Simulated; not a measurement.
# H2MgO: rigid scan of one bond length in Python

How does the energy of H2MgO change as one bond is stretched? Wanted for H2MgO: a rigid scan of one bond length. SMILES: [OH][MgH].

Program: an electronic-structure code through its Python package. Level of theory: CCSD(T)/6-31G*. These are calculated values, not measurements.

## Step 1: Starting point

Bond lengths: O1–Mg2 2.053 Å, O1–H3 0.911 Å, Mg2–H4 1.773 Å. Angles: O1–Mg2–H4 176.2°, Mg2–O1–H3 102.7°.

No structure file is read: the coordinates are typed or built in the script.

## Step 2: The script

run_scan.py

```python
# -*- coding: utf-8 -*-
'''Potential curve of H2MgO along one bond.'''

import warnings

import dft as az
import matplotlib.pyplot as plt
import numpy as np

warnings.simplefilter('ignore', az.DeckWarning)

geometry_ang = [
    ('O', (0.0855, -1.1166, 0.9199)),
    ('Mg', (-0.3398, 0.5092, -0.2587)),
    ('H', (0.9021, -1.379, 0.6131)),
    ('H', (-0.5923, 1.926, -1.2946)),
]
geometry = az.Crystal.molecule()
for symbol, xyz in geometry_ang:
    geometry = geometry.atom(symbol, xyz)

symbols = [site.symbol for site in geometry.cartesian_sites]
start = np.array([site.position_ang for site in geometry.cartesian_sites])
axis = (start[0] - start[1]) / np.linalg.norm(start[0] - start[1])
moving = [0, 2]
lengths, energies = [1.806, 1.888, 1.971, 2.053, 2.135, 2.217, 2.299, 2.422], []
for length in lengths:
    xyz = start.copy()
    xyz[moving] += (length - np.linalg.norm(start[0] - start[1])) * axis
    point = az.Crystal.molecule()
    for symbol, place in zip(symbols, xyz):
        point = point.atom(symbol, place.tolist())
    calculation = (
        point.calculation()
        .basis(gaussian='6-31G*')
        .correlation('CCSD(T)')
        .scf(lower_state_search='standard')
    )
    r = calculation.run(threads=1).report
    energies.append(r['free_energy_ev'])
    print(f'r = {length:6.3f} A  E = {energies[-1]:.5f} eV  <S^2> = {abs(r["mean_field"]["state"]["spin_squared"]):.3f}')

# quartic fit about the minimum
fit = np.polynomial.Polynomial.fit(lengths, np.array(energies) - min(energies), 4).convert()
roots = [r.real for r in fit.deriv().roots() if abs(r.imag) < 1e-9 and fit.deriv(2)(r.real) > 0]
r_e = min(roots, key=lambda r: abs(r - lengths[int(np.argmin(energies))]))
print(f'minimum of the fit at {r_e:.4f} A, force constant {fit.deriv(2)(r_e):.2f} eV/A^2')
plt.figure(figsize=(4.5, 3))
plt.plot(lengths, np.array(energies) - min(energies), 'o-')
plt.xlabel('bond length (A)')
plt.ylabel('E - E(min) (eV)')
plt.tight_layout()
plt.savefig('scan.png', dpi=100)
```

## Step 3: The calls as engine input

The package turns the script's settings into the engine's input (first run):

```yaml
crystal:
  periodic: [false, false, false]
  atoms:
    - { symbol: O, position_ang: [0.03440268620996633, -0.9212696149545339, 0.7782980859794647] }
    - { symbol: Mg, position_ang: [-0.3398, 0.5092, -0.2587] }
    - { symbol: H, position_ang: [0.8510026862099663, -1.1836696149545338, 0.47149808597946463] }
    - { symbol: H, position_ang: [-0.5923, 1.926, -1.2946] }
basis:
  gaussian:
    orbitals: "6-31G*"
correlation:
  method: ccsd_t
scf:
  lower_state_search: standard
```

## Step 4: Running it

Command:

```bash
$ python run_scan.py
```

What it wrote:

```text
r =  1.806 A  E = -7506.52264 eV  <S^2> = 0.000
r =  1.888 A  E = -7506.53192 eV  <S^2> = 0.000
r =  1.971 A  E = -7506.43533 eV  <S^2> = 0.000
r =  2.053 A  E = -7506.26819 eV  <S^2> = 0.000
r =  2.135 A  E = -7506.05358 eV  <S^2> = 0.000
r =  2.217 A  E = -7505.80902 eV  <S^2> = 0.000
r =  2.299 A  E = -7505.54743 eV  <S^2> = 0.000
r =  2.422 A  E = -7505.14340 eV  <S^2> = 0.000
minimum of the fit at 1.8519 A, force constant 17.34 eV/A^2
```

It took 3.9 s on 1 thread of Arm Neoverse V2, shared host; peak memory 0.19 GiB.

## Step 5: What changed from run to run

The engine's inputs for some of the other runs:

Run 2, against run 1:

```diff
@@ -4 +4 @@
-    - { symbol: O, position_ang: [0.03440268620996633, -0.9212696149545339, 0.7782980859794647] }
+    - { symbol: O, position_ang: [0.051393062881736645, -0.9862189551684163, 0.8253821629729952] }
@@ -6 +6 @@
-    - { symbol: H, position_ang: [0.8510026862099663, -1.1836696149545338, 0.47149808597946463] }
+    - { symbol: H, position_ang: [0.8679930628817366, -1.2486189551684164, 0.518582162972995] }
```

Run 6, against run 1:

```diff
@@ -4 +4 @@
-    - { symbol: O, position_ang: [0.03440268620996633, -0.9212696149545339, 0.7782980859794647] }
+    - { symbol: O, position_ang: [0.11956176928432745, -1.2468083811485058, 1.014292667008014] }
@@ -6 +6 @@
-    - { symbol: H, position_ang: [0.8510026862099663, -1.1836696149545338, 0.47149808597946463] }
+    - { symbol: H, position_ang: [0.9361617692843275, -1.5092083811485058, 0.7074926670080139] }
```

Run 8, against run 1:

```diff
@@ -4 +4 @@
-    - { symbol: O, position_ang: [0.03440268620996633, -0.9212696149545339, 0.7782980859794647] }
+    - { symbol: O, position_ang: [0.1620377109637533, -1.409181731683212, 1.1320028594918403] }
@@ -6 +6 @@
-    - { symbol: H, position_ang: [0.8510026862099663, -1.1836696149545338, 0.47149808597946463] }
+    - { symbol: H, position_ang: [0.9786377109637533, -1.671581731683212, 0.8252028594918402] }
```

Lines on the test bed's own set-up are left out of the output.

A comment line of the script is reworded here; the code is as run.

## Step 6: The engine's runs

The 8 runs, in the order started:

| run | distance (Å) | energy from run 2 (eV) | iterations in all | CPU time (s) |
| --- | --- | --- | --- | --- |
| 1 | 1.81 | 0.0093 | 17 | 0.35 |
| 2 | 1.89 | 0.0000 | 17 | 0.35 |
| 3 | 1.97 | 0.0966 | 18 | 0.35 |
| 4 | 2.05 | 0.2637 | 18 | 0.36 |
| 5 | 2.13 | 0.4783 | 18 | 0.37 |
| 6 | 2.22 | 0.7229 | 18 | 0.37 |
| 7 | 2.30 | 0.9845 | 18 | 0.37 |
| 8 | 2.42 | 1.3885 | 17 | 0.38 |

## Step 7: Results

```
                        quantity     value
bond length at the fit's minimum  1.8519 Å
                   runs compared         8
                 range of energy  1.389 eV
      lowest point, distance (Å)      1.89
```

The lowest point, at 1.89, lies inside the range. The ends stand 0.00928 and 1.39 eV above it. The distance scanned is the script's pair 1, 0. What to keep in mind:
- The rest of the molecule is held rigid at a force-field or estimated start geometry, and the basis set is modest; single-reference methods fail as a bond breaks.
- The orbitals are restricted, so S² is zero by construction.
